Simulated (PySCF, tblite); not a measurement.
# C₄H₆O₂: deprotonation, part 4 of 4

tblite 0.8.0 and PySCF 2.14.0. Atoms count from 0.

### 28 Single point (C4H5O2 radical): wB97X-D3(BJ)/ma-def2-TZVP

Geometry: PBE0-D3(BJ)/ma-def2-SVP, that of another charge or spin state.

Job settings and geometry (Å):

```
{"job": {"kind": "sp", "xc": "wB97X", "basis": "ma-def2-TZVP", "d3": "d3bj", "grid": 2}, "charge": 0, "multiplicity": 2}
O      2.011809    -1.090457    -1.044664
C      1.220744    -0.400337    -0.406761
O      1.729004     0.659809     0.297740
C     -0.219903    -0.560836    -0.371109
C     -1.208829     0.636370    -0.382847
C     -0.987780    -0.123853     0.870220
H      2.677274     0.610873     0.123927
H     -0.510578    -1.486681    -0.883676
H     -0.618197     1.570121    -0.353181
H     -0.369290     0.244804     1.708332
H     -1.746463    -0.850956     1.206692
```

The program printed:

```text
final grid: 94112 points
cycle   1  E = -305.9598404875  dE = -3.292e-02  |g| = 2.684e-01  |ddm| = 9.367e-01
cycle   2  E = -305.9702080658  dE = -1.037e-02  |g| = 2.278e-01  |ddm| = 4.437e-01
cycle   3  E = -305.9947820501  dE = -2.457e-02  |g| = 3.566e-02  |ddm| = 2.188e-01
cycle   4  E = -305.9952600243  dE = -4.780e-04  |g| = 1.258e-02  |ddm| = 4.137e-02
cycle   5  E = -305.9954026470  dE = -1.426e-04  |g| = 5.009e-03  |ddm| = 2.249e-02
cycle   6  E = -305.9954379950  dE = -3.535e-05  |g| = 1.736e-03  |ddm| = 1.187e-02
cycle   7  E = -305.9954476287  dE = -9.634e-06  |g| = 8.523e-04  |ddm| = 5.726e-03
cycle   8  E = -305.9954498484  dE = -2.220e-06  |g| = 4.148e-04  |ddm| = 2.619e-03
cycle   9  E = -305.9954504687  dE = -6.203e-07  |g| = 2.012e-04  |ddm| = 1.593e-03
cycle  10  E = -305.9954506068  dE = -1.381e-07  |g| = 9.596e-05  |ddm| = 7.345e-04
cycle  11  E = -305.9954506427  dE = -3.584e-08  |g| = 5.355e-05  |ddm| = 4.517e-04
cycle  12  E = -305.9954506471  dE = -4.440e-09  |g| = 3.054e-05  |ddm| = 1.096e-04
converged SCF energy = -305.9954506471
```

Run time: 23 s. Hardware: 1 thread of Arm Neoverse V1, shared host; peak memory 1.2 GiB.

### 29 Single point (C₄H₅O₂−, O=C(O)[C@@H]1[CH-]C1, multiplicity 1): wB97X-D3(BJ)/ma-def2-TZVP in toluene

Geometry: PBE0-D3(BJ)/ma-def2-SVP.

The job, as its differences from that of step 28:

```diff
@@ -1,2 +1,2 @@
-{"job": {"kind": "sp", "xc": "wB97X", "basis": "ma-def2-TZVP", "d3": "d3bj", "grid": 2}, "charge": 0, "multiplicity": 2}
+{"job": {"kind": "sp", "xc": "wB97X", "basis": "ma-def2-TZVP", "d3": "d3bj", "grid": 2, "solvent": "toluene"}, "charge": -1, "multiplicity": 1}
 O      2.011809    -1.090457    -1.044664
```

The program printed:

```text
final grid: 94112 points
cycle   1  E = -306.1085913041  dE = -9.761e-04  |g| = 2.080e-02  |ddm| = 7.446e-01
cycle   2  E = -306.1086853337  dE = -9.403e-05  |g| = 1.681e-02  |ddm| = 1.783e-01
cycle   3  E = -306.1087580952  dE = -7.276e-05  |g| = 2.755e-03  |ddm| = 5.084e-02
cycle   4  E = -306.1087641382  dE = -6.043e-06  |g| = 1.194e-03  |ddm| = 5.055e-02
cycle   5  E = -306.1087649850  dE = -8.468e-07  |g| = 6.057e-04  |ddm| = 1.381e-02
cycle   6  E = -306.1087651478  dE = -1.627e-07  |g| = 2.347e-04  |ddm| = 2.347e-03
cycle   7  E = -306.1087651964  dE = -4.864e-08  |g| = 9.000e-05  |ddm| = 2.088e-03
cycle   8  E = -306.1087652072  dE = -1.083e-08  |g| = 2.496e-05  |ddm| = 2.270e-03
cycle   9  E = -306.1087652080  dE = -7.684e-10  |g| = 1.052e-05  |ddm| = 1.207e-03
converged SCF energy = -306.1087652080
```

Run time: 12 s. Hardware: 1 thread of Arm Neoverse V1, shared host; peak memory 1.3 GiB.

### 30 Single point (C₄H₅O₂−, O=C(O)[C@@H]1[CH-]C1, multiplicity 1): wB97X-D3(BJ)/ma-def2-TZVP in acetonitrile

Geometry: PBE0-D3(BJ)/ma-def2-SVP.

The job, as its differences from that of step 29:

```diff
@@ -1,2 +1,2 @@
-{"job": {"kind": "sp", "xc": "wB97X", "basis": "ma-def2-TZVP", "d3": "d3bj", "grid": 2, "solvent": "toluene"}, "charge": -1, "multiplicity": 1}
+{"job": {"kind": "sp", "xc": "wB97X", "basis": "ma-def2-TZVP", "d3": "d3bj", "grid": 2, "solvent": "acetonitrile"}, "charge": -1, "multiplicity": 1}
 O      2.011809    -1.090457    -1.044664
```

The program printed:

```text
final grid: 94112 points
cycle   1  E = -306.1507948332  dE = -3.795e-03  |g| = 3.747e-02  |ddm| = 1.172e+00
cycle   2  E = -306.1513010714  dE = -5.062e-04  |g| = 2.854e-02  |ddm| = 3.200e-01
cycle   3  E = -306.1515307954  dE = -2.297e-04  |g| = 6.945e-03  |ddm| = 7.605e-02
cycle   4  E = -306.1515848344  dE = -5.404e-05  |g| = 3.084e-03  |ddm| = 1.008e-01
cycle   5  E = -306.1515911045  dE = -6.270e-06  |g| = 1.652e-03  |ddm| = 2.046e-02
cycle   6  E = -306.1515927360  dE = -1.631e-06  |g| = 6.225e-04  |ddm| = 9.331e-03
cycle   7  E = -306.1515931779  dE = -4.419e-07  |g| = 2.049e-04  |ddm| = 8.889e-03
cycle   8  E = -306.1515932258  dE = -4.791e-08  |g| = 5.325e-05  |ddm| = 4.314e-03
cycle   9  E = -306.1515932291  dE = -3.315e-09  |g| = 2.057e-05  |ddm| = 1.669e-03
converged SCF energy = -306.1515932291
```

Wall time 12 s (1 thread of Arm Neoverse V1, shared host); peak memory 1.2 GiB.

### 31 Deprotonation: wB97X-D3(BJ)/ma-def2-TZVP

This step combines the energies above: geometries from PBE0-D3(BJ)/ma-def2-SVP, zero-point and thermal terms from PBE0-D3(BJ)/ma-def2-SVP.

Job settings and geometry (Å):

```
{"job": {"kind": "ac", "geom": {"xc": "PBE0", "basis": "ma-def2-SVP", "d3": "d3bj", "grid": 1}, "hess": 1, "level": {"xc": "wB97X", "basis": "ma-def2-TZVP", "d3": "d3bj", "solvents": ["toluene", "acetonitrile"]}}, "charge": 0, "multiplicity": 1}
O      2.022181    -1.004818    -1.110264
C      1.269354    -0.353515    -0.429601
O      1.712887     0.574518     0.438859
C     -0.203922    -0.479419    -0.452048
C     -1.078518     0.737906    -0.254358
C     -1.006721    -0.289967     0.815025
H      2.678930     0.578572     0.376997
H     -0.538126    -1.238908    -1.160751
H     -1.977064     0.797107    -0.873376
H     -0.571446     1.690253    -0.083682
H     -0.449674    -0.045734     1.722356
H     -1.854103    -0.964458     0.960100
```

Output (the driver's rows laid out field by field):

```text
deprotonation site by site, wB97X-D3(BJ)/ma-def2-TZVP // PBE0-D3(BJ)/ma-def2-SVP

row 1
  formula                 C4H5O2
  charge                  -1
  multiplicity            1
  smiles                  O=C([O-])C1CC1
  kept                    yes
  pieces                  1
  point_group             Cs
  atom                    2
  element                 O
  electronic              1479.21
  enthalpy                1448.59
  free_energy             1416.96
  solution                toluene 1277.21, acetonitrile 1175.66
  share_gas               1.0
  share_solution          toluene 1.0, acetonitrile 1.0

row 2
  formula                 C4H5O2
  charge                  -1
  multiplicity            1
  smiles                  [O-]C(O)=C1CC1
  kept                    yes
  pieces                  1
  point_group             C1
  atom                    3
  element                 C
  electronic              1642.31
  enthalpy                1608.58
  free_energy             1575.07
  solution                toluene 1446.61, acetonitrile 1353.05
  share_gas               1.997e-28
  share_solution          toluene 2.101e-30, acetonitrile 8.368e-32

row 3
  formula                 C4H5O2
  charge                  -1
  multiplicity            1
  smiles                  O=C(O)[C@@H]1[CH-]C1
  kept                    yes
  pieces                  1
  point_group             C1
  atom                    4
  element                 C
  electronic              1708.59
  enthalpy                1673.92
  free_energy             1641.56
  solution                toluene 1509.94, acetonitrile 1412.35
  vertical_detachment_ev  1.57
  share_gas               4.485e-40
  share_solution          toluene 1.688e-41, acetonitrile 3.417e-42
```

It took 22 min on 1 thread of Arm Neoverse V1, shared host; peak memory 1.2 GiB.

Energy needed to remove a proton (kJ/mol, gas phase, 298 K for the thermal columns):

| site | product | electronic | enthalpy | free energy |
| --- | --- | --- | --- | --- |
| O2 | O=C([O-])C1CC1 | 1479.2 | 1448.6 | 1417.0 |
| C3 | [O-]C(O)=C1CC1 | 1642.3 | 1608.6 | 1575.1 |
| C4 | O=C(O)[C@@H]1[CH-]C1 | 1708.6 | 1673.9 | 1641.6 |

Free energies in a continuum (kJ/mol, same sign; the bare proton is left unsolvated, so these are no solution acidities or basicities): acetonitrile: O2 1175.7, C3 1353.0, C4 1412.3; toluene: O2 1277.2, C3 1446.6, C4 1509.9.

### 32 Single point (C₄H₅O₂−, O=C([O-])C1CC1, multiplicity 1): wB97X-D3(BJ)/def2-SV(P)

Geometry: PBE0-D3(BJ)/ma-def2-SVP.

Job settings and geometry (Å):

```
{"job": {"kind": "sp", "xc": "wB97X", "basis": "def2-SV(P)", "d3": "d3bj", "grid": 2}, "charge": -1, "multiplicity": 1}
O      2.020408    -1.059443    -1.043793
C      1.333580    -0.318244    -0.308803
O      1.714688     0.535937     0.522721
C     -0.190538    -0.479798    -0.448600
C     -1.062255     0.740050    -0.316228
C     -1.052192    -0.288600     0.770147
H     -0.505028    -1.241446    -1.169327
H     -1.949493     0.822549    -0.953963
H     -0.530750     1.675053    -0.115286
H     -0.510418    -0.031352     1.685250
H     -1.932574    -0.928303     0.898186
```

The program printed:

```text
coarse grid: 9616 points
cycle   1  E = -305.4696667069  dE =  1.155e+00  |g| = 1.087e+00  |ddm| = 3.470e+00
cycle   2  E = -305.4408784221  dE =  2.879e-02  |g| = 1.238e+00  |ddm| = 2.883e+00
cycle   3  E = -305.7087223304  dE = -2.678e-01  |g| = 6.566e-02  |ddm| = 1.500e+00
cycle   4  E = -305.7098715406  dE = -1.149e-03  |g| = 3.117e-02  |ddm| = 1.342e-01
cycle   5  E = -305.7101547489  dE = -2.832e-04  |g| = 6.317e-03  |ddm| = 4.921e-02
cycle   6  E = -305.7101715324  dE = -1.678e-05  |g| = 2.160e-03  |ddm| = 1.787e-02
cycle   7  E = -305.7101735913  dE = -2.059e-06  |g| = 9.068e-04  |ddm| = 6.904e-03
final grid: 94112 points
cycle   8  E = -305.7670608290  dE = -1.791e-05  |g| = 6.146e-03  |ddm| = 2.044e-02
cycle   9  E = -305.7670599237  dE =  9.053e-07  |g| = 6.796e-03  |ddm| = 1.260e-02
cycle  10  E = -305.7670680265  dE = -8.103e-06  |g| = 3.277e-04  |ddm| = 5.988e-03
cycle  11  E = -305.7670680500  dE = -2.357e-08  |g| = 1.805e-04  |ddm| = 6.540e-04
cycle  12  E = -305.7670680579  dE = -7.885e-09  |g| = 6.561e-05  |ddm| = 3.090e-04
converged SCF energy = -305.7670680579
```

It took 2.6 s on 1 thread of Arm Neoverse V1, shared host; peak memory 1 GiB.

Energy -305.767068 Eh. This run belongs to a set with a faulty input, which the set's summary names.

### 33 Single point (C₄H₅O₂−, [O-]C(O)=C1CC1, multiplicity 1): wB97X-D3(BJ)/def2-SV(P)

Geometry: PBE0-D3(BJ)/ma-def2-SVP.

Job settings and geometry (Å):

```
{"job": {"kind": "sp", "xc": "wB97X", "basis": "def2-SV(P)", "d3": "d3bj", "grid": 2}, "charge": -1, "multiplicity": 1}
O      2.022900    -1.255897     0.070424
C      1.351249    -0.228135    -0.161022
O      2.093182     0.946043    -0.359422
C     -0.016042    -0.072428    -0.298677
C     -1.028756     0.898430     0.121873
C     -1.194915    -0.601448     0.384850
H      2.997564     0.619991    -0.270869
H     -1.695840     1.378708    -0.616154
H     -0.863216     1.537502     1.008414
H     -1.130337    -0.929468     1.438382
H     -1.976206    -1.146767    -0.173560
```

The program printed:

```text
coarse grid: 9616 points
cycle   1  E = -305.4526201030  dE =  1.198e+00  |g| = 9.546e-01  |ddm| = 3.574e+00
cycle   2  E = -305.4518551284  dE =  7.650e-04  |g| = 1.037e+00  |ddm| = 2.233e+00
cycle   3  E = -305.6402506735  dE = -1.884e-01  |g| = 1.293e-01  |ddm| = 1.150e+00
cycle   4  E = -305.6435024262  dE = -3.252e-03  |g| = 4.907e-02  |ddm| = 1.730e-01
cycle   5  E = -305.6440165831  dE = -5.142e-04  |g| = 1.077e-02  |ddm| = 6.207e-02
cycle   6  E = -305.6440503052  dE = -3.372e-05  |g| = 4.151e-03  |ddm| = 1.992e-02
cycle   7  E = -305.6440565585  dE = -6.253e-06  |g| = 1.370e-03  |ddm| = 9.604e-03
final grid: 94112 points
cycle   8  E = -305.7001914793  dE = -1.824e-05  |g| = 6.706e-03  |ddm| = 2.061e-02
cycle   9  E = -305.7001900676  dE =  1.412e-06  |g| = 7.614e-03  |ddm| = 1.203e-02
cycle  10  E = -305.7002006005  dE = -1.053e-05  |g| = 5.200e-04  |ddm| = 6.863e-03
cycle  11  E = -305.7002006603  dE = -5.976e-08  |g| = 3.128e-04  |ddm| = 8.483e-04
cycle  12  E = -305.7002006912  dE = -3.097e-08  |g| = 5.711e-05  |ddm| = 7.649e-04
cycle  13  E = -305.7002006932  dE = -1.966e-09  |g| = 2.615e-05  |ddm| = 1.908e-04
converged SCF energy = -305.7002006932
```

It took 2.7 s on 1 thread of Arm Neoverse V1, shared host; peak memory 1 GiB.

Energy -305.700201 Eh. This run belongs to a set with a faulty input, which the set's summary names.

### 34 Deprotonation: wB97X-D3(BJ)/ma-def2-TZVP

This step combines the energies above: geometries from PBE0-D3(BJ)/ma-def2-SVP, zero-point and thermal terms from PBE0-D3(BJ)/ma-def2-SVP.

Job settings and geometry (Å):

```
{"job": {"kind": "ac", "geom": {"xc": "PBE0", "basis": "ma-def2-SVP", "d3": "d3bj", "grid": 1}, "hess": 1, "level": {"xc": "wB97X", "basis": "ma-def2-TZVP", "d3": "d3bj", "basis_products": "def2-SV(P)"}}, "charge": 0, "multiplicity": 1}
O      2.022181    -1.004818    -1.110264
C      1.269354    -0.353515    -0.429601
O      1.712887     0.574518     0.438859
C     -0.203922    -0.479419    -0.452048
C     -1.078518     0.737906    -0.254358
C     -1.006721    -0.289967     0.815025
H      2.678930     0.578572     0.376997
H     -0.538126    -1.238908    -1.160751
H     -1.977064     0.797107    -0.873376
H     -0.571446     1.690253    -0.083682
H     -0.449674    -0.045734     1.722356
H     -1.854103    -0.964458     0.960100
```

Output (the driver's rows laid out field by field):

```text
deprotonation site by site, wB97X-D3(BJ)/ma-def2-TZVP // PBE0-D3(BJ)/ma-def2-SVP

row 1
  formula                 C4H5O2
  charge                  -1
  multiplicity            1
  smiles                  O=C([O-])C1CC1
  kept                    yes
  pieces                  1
  point_group             Cs
  atom                    2
  element                 O
  electronic              2459.72
  enthalpy                2429.1
  free_energy             2397.47
  share_gas               1.0

row 2
  formula                 C4H5O2
  charge                  -1
  multiplicity            1
  smiles                  [O-]C(O)=C1CC1
  kept                    yes
  pieces                  1
  point_group             C1
  atom                    3
  element                 C
  electronic              2635.28
  enthalpy                2601.55
  free_energy             2568.04
  share_gas               1.31e-30
```

Run time: 18 s. Hardware: 1 thread of Arm Neoverse V1, shared host; peak memory 1 GiB.

Diagnosis: the input is at fault (the products take a smaller basis than the parent), so its values are no properties of the molecule.

### 35 What came out

The summary covers parts 1 to 4.

| quantity | value |
| --- | --- |
| strongest single infrared mode (GFN2-xTB) | 1776 cm⁻¹, 564 km/mol |
| zero-point energy (GFN2-xTB) | 59.2 kcal/mol |
| point group | Cs |
| rotational constants (main isotopes) | 7.53, 2.78, 2.41 GHz |
| ΔH of deprotonation, O2 (wB97X-D3(BJ)/ma-def2-TZVP) | 1448.6 kJ/mol |
| ΔH of deprotonation, C3 (wB97X-D3(BJ)/ma-def2-TZVP) | 1608.6 kJ/mol |
| ΔH of deprotonation, C4 (wB97X-D3(BJ)/ma-def2-TZVP) | 1673.9 kJ/mol |
| runs | 0 failed, 1 ended on unsound input |

In words: All 30 modes are real, so the xTB geometry is a minimum. The strongest single mode, at 1776 cm⁻¹, moves mainly C1 and O0. GFN2-xTB is a fitted tight-binding method: band positions and strengths are rough. Its intensities can rank the bands wrongly. Over 6 steps the energy fell by 0.023 eV; of the close pairs, C4–H8 changed most, 1.079 to 1.093 Å (PBE0/ma-def2-SVP). At wB97X-D3(BJ)/ma-def2-TZVP the ΔH of deprotonation runs from 1448.6 kJ/mol (O2) to 1673.9 kJ/mol (C4).
